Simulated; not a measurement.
Debugging a ladder of basis sets of BClF, SMILES F[B]Cl (the Python package of the program (0.2.0)).

`basis_bclf.py`:
```python
'''How the energy of BClF converges with the basis.'''

import dft

FUNCTIONAL = 'pbe0'

geometry_ang = [
    ('F', [0.5753, 1.1455, 0.4307]),
    ('B', [-0.4337, 0.3009, -0.2018]),
    ('Cl', [-0.1526, -1.5111, -0.2422]),
]
mol = dft.Crystal.molecule()
for symbol, xyz in geometry_ang:
    mol = mol.atom(symbol, xyz)

job = mol.calculation()
job = job.functional(FUNCTIONAL)
job = job.spin('collinear', total=1)
job = job.hubbard('F', 'p', u_eff=4.0)

energies = {}
for basis in ['STO-3G', '6-31G', '6-31G*', 'def2-SVP', 'def2-SVPD', 'def2-TZVP', 'def2-TZVPP']:
    report = job.basis(gaussian=basis).run().report
    size = report['n_frozen'] + report['n_occupied'][0] + report['n_virtual'][0]
    energies[basis] = (report['reference_energy_ev'] / 27.211386246, report['free_energy_ev'] / 27.211386246)
    print(f'{basis:14s} {size:4d} orbitals  reference {energies[basis][0]:14.6f} Ha  total {energies[basis][1]:14.6f} Ha')

last = energies['def2-TZVPP'][1]
for basis, (_, total) in energies.items():
    print(f'{basis:14s} lies {27.211386 * (total - last):9.4f} eV above def2-TZVPP')
```

`python basis_bclf.py` gives:
```text
Traceback (most recent call last):
  File "basis_bclf.py", line 23, in <module>
    report = job.basis(gaussian=basis).run().report
             ~~~~~~~~~~~~~~~~~~~~~~~~~~~~~^^
  ...
dft.RefusalError: invalid value for `basis.gaussian`: such a run doesn't read hamiltonian.hubbard; remove what it names
```
(Library frames cut from the traceback.)

What is wrong, and how is it mended?

The fault: a Hubbard U isn't read in a Gaussian basis. The change:

```diff
--- before
+++ after
@@ -18,3 +18,2 @@
 job = job.spin('collinear', total=1)
-job = job.hubbard('F', 'p', u_eff=4.0)
```

The mended script runs so:

```console
$ python basis_bclf.py
STO-3G           19 orbitals  reference    -577.866894 Ha  total    -577.866894 Ha
6-31G            31 orbitals  reference    -584.544046 Ha  total    -584.544046 Ha
6-31G*           49 orbitals  reference    -584.588174 Ha  total    -584.588174 Ha
def2-SVP         46 orbitals  reference    -584.368881 Ha  total    -584.368881 Ha
def2-SVPD        70 orbitals  reference    -584.383392 Ha  total    -584.383392 Ha
def2-TZVP        99 orbitals  reference    -584.676411 Ha  total    -584.676411 Ha
def2-TZVPP      104 orbitals  reference    -584.676438 Ha  total    -584.676438 Ha
STO-3G         lies  185.2971 eV above def2-TZVPP
6-31G          lies    3.6026 eV above def2-TZVPP
6-31G*         lies    2.4018 eV above def2-TZVPP
def2-SVP       lies    8.3691 eV above def2-TZVPP
def2-SVPD      lies    7.9742 eV above def2-TZVPP
def2-TZVP      lies    0.0007 eV above def2-TZVPP
def2-TZVPP     lies    0.0000 eV above def2-TZVPP
```

Reading the output:
- The drop along the ladder measures the basis error, and is no property of the molecule.
- The geometry is a force-field or estimated start, not a minimum of this method, and the last set is no limit. Much of the fall in a total is atomic energy, which cancels in bond and reaction energies.
- Totals across families of basis sets mostly measure their core functions.
- Finished in 12 s on 1 thread of Arm Neoverse V1 (shared host), peak memory 0.24 GiB.
